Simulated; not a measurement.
Input file for the program: R-PBE/def2-TZVPPD on H2S (SMILES S) with ghost functions, monomers drawn apart or pushed together. Files ending in .json are basis or fitting sets from the Basis Set Exchange.

Input:
```yaml
crystal:
  periodic: [false, false, false]
  atoms:
    - {symbol: S, position_ang: [0.15001860, 0.80784668, 3.50045359]}
    - {symbol: H, position_ang: [0.64021392, -0.42639918, 3.69717209]}
    - {symbol: H, position_ang: [0.05094979, 0.62115404, 2.17287405]}
basis:
  gaussian:
    orbitals: def2-TZVPPD.json
    ghost_atoms:
      - {symbol: C, position_ang: [0.51859422, 0.27175526, -0.15663105]}
      - {symbol: C, position_ang: [-0.59238015, -0.14862288, -0.00710462]}
      - {symbol: H, position_ang: [1.50477007, 0.64605088, -0.28864041]}
      - {symbol: H, position_ang: [-1.57910562, -0.52088284, 0.12655946]}
hamiltonian:
  xc: {name: PBE}
scf: {lower_state_search: off}
```

The log:

```
WARN dft: RAYON_NUM_THREADS=1 ignored (pool sized by the plan → 1); use --threads N
Functional definition: PBE
these checks for a lower state are left out or cut short: stability, starts, cluster_reference, orbital_swaps, neighbouring_geometries, increment
integrals: 0.08 GiB planned
852 factors; their error is unknown
mean field: 0.66 GiB planned
mean field evaluation 1: about -10862.7975 eV, gradient 1.6e1 eV
mean field evaluation 2: about -10862.7229 eV, gradient 1.9e1 eV
mean field evaluation 4: about -10863.5931 eV, gradient 9.5e-1 eV
mean field evaluation 8: about -10863.5836 eV, gradient 4.0e-3 eV
mean field -10863.58357996 eV, -399.2293329620 hartree, gradient 3.0e-6 eV, S^2 0.000000; 0 other end points of the search recorded, 0 dependent functions left out
reference -10863.58363317 eV, -399.2293349177 hartree; 9, 9 occupied and 184, 184 virtual orbitals, 852 factors
Total energy: -10863.58363317 eV, -399.2293349177 hartree
Checks for a lower state left out: stability, starts, cluster_reference, orbital_swaps, neighbouring_geometries, increment
```

The run converged.

Cost: roughly 1.7 core-seconds.
